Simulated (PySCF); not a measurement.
Two structures of C₂H₃Cl₂F, closed shell, reached by relaxing down either side of one saddle point (PBE0-D4/def2-TZVP). Energies are electronic, without zero-point energy. Computed with PySCF 2.14 with density fitting (its default auxiliary sets; JK sets also for MP2 and CCSD(T)) (basis: def2-TZVPP and def2-QZVPP); correlated methods freeze the cores. Extrapolation: Hartree–Fock as exp(−7.88 √X), correlation as X^−2.97. First:

F1  (-0.245, -1.565, 0.610)
C2  (-0.266, -0.516, -0.236)
Cl3  (0.606, -0.995, -1.707)
Cl4  (-1.963, -0.185, -0.641)
C5  (0.378, 0.679, 0.408)
H6  (1.410, 0.431, 0.659)
H7  (0.362, 1.526, -0.274)
H8  (-0.172, 0.930, 1.315)
(Å)

Second:

```tsv
atom	x (Å)	y (Å)	z (Å)
F1	-0.8001	-1.1886	1.9968
C2	0.0503	-0.0258	-0.9321
Cl3	1.0131	-1.3078	-1.5308
Cl4	-1.4802	0.1274	-1.6824
C5	0.4601	0.7886	0.0338
H6	1.4448	0.6696	0.4654
H7	-0.1725	1.6004	0.3671
H8	-0.4643	-0.6819	1.2939
```

(1) Which bonds change from the first to the second?

(2) Give the saddle point's structure and its height above each. (Judge from chemistry; the value comes from the calculation.)

The T1 diagnostic stays at or below 0.019.

Results:

(1) C₂H₃Cl₂F (CC(F)(Cl)Cl) → C₂H₂Cl₂ (C=C(Cl)Cl) + HF; bonds formed: F1–H8; bonds broken: F1–C2, C5–H8.

(2) By the calculation: 290.6 kJ/mol above the first and 226.6 kJ/mol above the second (CCSD(T) at an estimated basis limit (MP2 extrapolated from triple and quadruple zeta, plus CCSD(T) − MP2 in triple zeta)).
```tsv
atom	x (Å)	y (Å)	z (Å)
F1	-0.6602	-1.0049	1.3228
C2	-0.1811	-0.3633	-0.5118
Cl3	0.7394	-1.6883	-1.0281
Cl4	-1.7391	-0.2520	-1.1667
C5	0.4247	0.7431	0.1186
H6	1.5077	0.7617	0.1051
H7	-0.0896	1.6903	0.0107
H8	-0.0019	0.1136	1.1493
```

For scale, one of the runs: CCSD(T)/def2-TZVPP, 219 basis functions, launched by `OMP_NUM_THREADS=4 python run.py`. Hardware: 4 CPU threads of an Intel Xeon, shared host. Wall time 21 min; peak host memory 4 GiB.
